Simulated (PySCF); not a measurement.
A series of substituents X on one scaffold: ethynyl-X. Gas-phase values, no solvent. One relaxed conformer stands for each flexible species; it need not be the lowest. Strings in code marks are SMILES. All members: neutral, multiplicity 1. Level: ωB97X-D3(BJ)/def2-TZVP // B3LYP-D3(BJ)/def2-TZVP (PySCF), beside PBE-D3(BJ)/def2-TZVP // B3LYP-D3(BJ)/def2-TZVP (PySCF) at the same geometries. Delta-SCF ions had no search for a lower state.  The removal energy is E(N − 1 electrons) − E(N electrons) at the parent's geometry.

```
species                        vertical ionisation energy (Delta-SCF), PBE (eV)  vertical ionisation energy (Delta-SCF), ωB97X-D3(BJ) (eV)
-----------------------------  ------------------------------------------------  ---------------------------------------------------------
`C#CN`                                                                     8.93                                                       9.14
`C#C[S@@](C)=O`                                                            9.02                                                       9.37
`C#CO[SiH3]`                                                               9.51                                                       9.82
`C#CC(C)=O`                                                                9.85                                                      10.21
`C#CCO` (C–C–O–H torsion 50°)                                              9.86                                                      10.55
`C#CC`                                                                    10.24                                                      10.39
`C#C[SiH3]`                                                               10.43                                                   withheld
`C#C`                                                                     11.42                                                      11.39
```

Q: Fit y = a + b·x, y being the vertical ionisation energy (Delta-SCF) at the first level, to the 7 complete rows by least squares, with x = the PBE value in eV. Give a, b and the rms residual, and predict the withheld value.

A: Means of the 7 rows: x̄ = 9.8329, ȳ = 10.124 eV. Σ(x − x̄)² = 4.2659 and Σ(x − x̄)(y − ȳ) = 3.7301, so b = 0.874 and a = ȳ − b·x̄ = 1.530 eV. The rms residual is 0.181 eV. At x = 10.43 the line gives 10.65 eV. The run for `C#C[SiH3]` gave 10.84 eV, so the line is off by 0.19 eV, within twice the rms residual.

Codes: PySCF.
